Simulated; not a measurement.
The gradient vanishes at this geometry of CH3O (charge +1), reached from a start meant as [CH3O]+ (point group Cs).

```xyz
5

C      0.8016    -0.6394     0.0083
O     -0.4452     0.0076     0.0065
H     -1.2392    -0.5705     0.0370
H     -0.6149     0.9795    -0.0220
H      1.4977     0.2229    -0.0298
```
Charge +1, spin multiplicity 1.

**Question.** Minimum or saddle, according to frozen-core CCSD(T)/def2-TZVP, restricted?

**Answer.** Minimum. Modes (cm⁻¹): 522, 921, 930, 985, 1437, 1673 (the lowest ones). Another start of this set ends 79.3 kcal/mol lower at this level (the intended structure, SMILES C=[OH+]; Cs). The log notes that the restricted HF determinant, a minimum among restricted ones, is lowered by spin polarisation, as is common in HF with low-lying triplets, stretched bonds or diradicals. The multiplicity was held at 1; other spin states were not compared, and one may lie lower.
